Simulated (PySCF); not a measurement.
Compound: C4H9P.
Atom-mapped SMILES: `[H]/[P:5]=[C:3](\[CH2:2][CH3:1])[CH3:4]` (hydrogens: H6, H7, H8 on C1; H9, H10 on C2; H11, H12, H13 on C4; H14 on P5)

A GFN2-xTB structure was refined with PBE0-D3(BJ)/def2-SVP geometry optimisation, gas phase in PySCF 2.14.0. Its GFN2-xTB values:

| coordinate | GFN2-xTB |
| --- | --- |
| C1–C2 | 1.531 Å |
| C1–H6 | 1.087 Å |
| C2–C3 | 1.500 Å |
| C2–H9 | 1.093 Å |
| C3–C4 | 1.495 Å |
| C3=P5 | 1.682 Å |
| C4–H11 | 1.091 Å |
| P5–H14 | 1.403 Å |
| C1–C2–C3 | 110.9° |
| C2–C3–C4 | 115.9° |
| C2–C3–P5 | 124.4° |
| C4–C3–P5 | 119.6° |
| C1–C2–C3–C4 | 87° |

Task: How do these coordinates change at the PBE0-D3(BJ)/def2-SVP level?

Result: 
| coordinate | PBE0-D3(BJ)/def2-SVP (Å or °) | change |
| --- | --- | --- |
| P5–H14 | 1.437 | +0.034 |
| C2–H9 | 1.106 | +0.013 |
| C1–H6 | 1.100 | +0.013 |
| C4–H11 | 1.104 | +0.013 |
| C3–C4 | 1.500 | +0.005 |
| C2–C3 | 1.504 | +0.004 |
| C3=P5 | 1.685 | +0.003 |
| C1–C2 | 1.529 | -0.002 |
| C1–C2–C3 | 113.4 | +2.5 |
| C2–C3–P5 | 125.7 | +1.3 |
| C4–C3–P5 | 118.4 | -1.2 |
| C2–C3–C4 | 115.9 | 0.0 |
| C1–C2–C3–C4 | 70 | -17 |

The energy falls by 4.9 kJ/mol over 8 energy and gradient evaluations, the largest force component goes from 0.0138 to 2.5e-04 Eh/bohr, and the atoms move by 0.223 Å rms after alignment. The bond that changes most is P5–H14 (ends: phosphorus bonded to C and H; P–H hydrogen), which lengthens by 0.034 Å. Bonds longer at the end by more than 0.005 Å: 10 of 13; shorter: 0. Among the dihedrals that turn most is H9–C2–C3–P5, from 149° to 130°. Rotational constants go from 5308, 2819, 2098 to 5826, 2589, 2011 MHz.

The run used 119 basis functions and 54 SCF cycles in all.

No frequency check. The numbers are those of one conformer.

Time and hardware: the PBE0-D3(BJ)/def2-SVP geometry optimisation behind this (14 atoms in its input) needed 47 s on one thread of Arm Neoverse N1, with a peak memory of 0.53 GiB. The host was shared with other jobs.
